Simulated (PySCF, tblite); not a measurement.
Isomers of C6H9 (doublet state), one GFN2-xTB conformer each. Single-point energies are computed at B3LYP/pcH-1 (PySCF, gas phase, no added dispersion term), electronic only. GFN2-xTB treats the open shell by occupation alone, and not every SCF solution was tested for stability.

Task: Rank them by B3LYP/pcH-1 energy, lowest first (kcal/mol).
A. `[CH2:1]=[C:2]=[CH:3][C:4]([CH3:5])[CH3:6]` (doublet state) with C2–C3–C4–C5 180°
B. `[CH2:1]/[CH:2]=[CH:3]\[CH:4]1[CH2:5][CH2:6]1` (doublet state) with H–C1–C2–C3 180° and 0°, C2–C3–C4–C5 146°
C. `[CH2:1][C@@H:2]1[CH:3]=[C:4]([CH3:5])[CH2:6]1` (doublet state) with H–C1–C2–C3 58° and -112°
D. `CC1=[C][C@@H](C)C1` [radical]
E. `C[C]1C=C[C@@H]1C` [radical]
F. `C1C2(C[C]1C2)C` [radical]
G. `[CH2:1]=[C:2]=[C:3]([CH3:4])[CH:5][CH3:6]` (doublet state) with C2–C3–C5–C6 0°
H. `[CH2:1]1[CH2:2][C:3]1[CH:4]1[CH2:5][CH2:6]1` (doublet state) with C2–C3–C4–C5 -101°
I. `[CH2:1][CH2:2][C:3]([CH3:4])=[C:5]=[CH2:6]` (doublet state) with H–C1–C2–C3 82° and -83°, C1–C2–C3–C4 -80°

Result: B (0.0), A (0.2), G (2.7), E (5.5), C (16.4), I (19.6), D (26.1), H (27.8), F (42.3).

As drawn, the lowest has a three-membered ring, which the highest lacks; the highest has a four-membered ring and a quaternary carbon, which the lowest lacks. Neighbours under 5.0 kcal/mol apart ([CH2]/C=C\C1CC1 and C=C=C[C](C)C; C=C=C[C](C)C and C=C=C(C)[CH]C; C=C=C(C)[CH]C and C[C]1C=C[C@@H]1C; [CH2][C@@H]1C=C(C)C1 and [CH2]CC(C)=C=C; others) can change places with a better method, another conformer or zero-point energy. GFN2-xTB itself gives, in the same order: 0.0, 6.4, 8.9, 2.1, 15.2, 29.6, 23.4, 16.0, 24.6. Both levels put the same isomer lowest; measured from each level's own lowest isomer, the values differ by up to 17.7 kcal/mol (CC12C[C](C1)C2: 24.6 against 42.3).

Task: What happens when harmonic zero-point energies from GFN2-xTB frequencies are added?

Result: 
```tsv
SMILES	ZPE (kcal/mol)	electronic (kcal/mol)	with ZPE (kcal/mol)
[CH2]/C=C\C1CC1	79.8	0.0	1.9
C=C=C[C](C)C	77.7	0.2	0.0
C=C=C(C)[CH]C	77.7	2.7	2.5
C[C]1C=C[C@@H]1C	79.6	5.5	7.1
[CH2][C@@H]1C=C(C)C1	78.7	16.4	17.2
[CH2]CC(C)=C=C	77.3	19.6	19.0
CC1=[C][C@@H](C)C1	80.4	26.1	28.6
C1C[C]1C1CC1	80.3	27.8	30.2
CC12C[C](C1)C2	81.7	42.3	46.1
```

The zero-point energies span 4.4 kcal/mol. C=C=C[C](C)C becomes the lowest.

Wall time of the runs with 15 atoms in the input: PySCF (9 runs), 32 to 45 s each. They ran on one thread of various AMD EPYC and Arm Neoverse processors. The hosts were shared with other jobs.
